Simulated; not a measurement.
Consider the formal hydrolysis of a C–N bond: `CC(N)N` + H₂O → `CC(N)O` + NH₃.

Isolated molecules relaxed with PBE0-D4/def2-TZVP; ΔE leaves out vibrations. CCSD(T)/CBS is the MP2 limit (def2-TZVPP, def2-QZVPP) plus CCSD(T) − MP2 in def2-TZVPP, frozen cores. This one scheme is used for every species. Functionals use def2-TZVPP. B3LYP here is the variant with VWN-RPA as its local correlation; programs differ in this. Each species was taken in one conformer, which may not be the lowest.

(1) Is it downhill or uphill in electronic energy at CCSD(T)/CBS, and by how much? (Estimate.)

(2) What do these levels give: LDA (SPW92), revPBE-D4, B3LYP-D4, BHLYP-D4, CAM-B3LYP-D4, BLYP, r2SCAN, r2SCANh, MP2/def2-SVP, MP2/def2-TZVPP, HF/CBS(def2), MP2/CBS(def2)? (An estimate is asked.)

Largest T1 diagnostic among the species: 0.010.

Answers

(1) Computed: Nearly level: ΔE = -0.2 kJ/mol.

(2) The program gave: LDA (SPW92) -5.0, revPBE-D4 -2.7, B3LYP-D4 -6.7, BHLYP-D4 -6.1, CAM-B3LYP-D4 -7.9, BLYP -12.1, r2SCAN -8.4, r2SCANh -7.4, MP2/def2-SVP -5.3, MP2/def2-TZVPP 0.2, HF/CBS(def2) -8.6, MP2/CBS(def2) 2.7 kJ/mol.

From BLYP to BHLYP (50 % exact exchange), in def2-TZVPP and without D4, ΔE moves by +3.8 kJ/mol. Leaving LDA and LC-ωPBE aside and taking each functional with its dispersion term where it has one, the values, not all of them listed here, spread over 5.7 kJ/mol, from B97M-V to PBE-QIDH.

Wall times of runs on species here (3 to 12 atoms): revPBE-D4/def2-TZVPP single point (4 runs), 0.2 to 3.1 s each; CCSD(T)/def2-TZVPP single point (4 runs), 0.3 s to 4.6 min each. They ran on 2 threads of various AMD EPYC, Arm Neoverse and Intel Xeon processors (where recorded). Some hosts were shared, so the times are rough. The program was a development build.
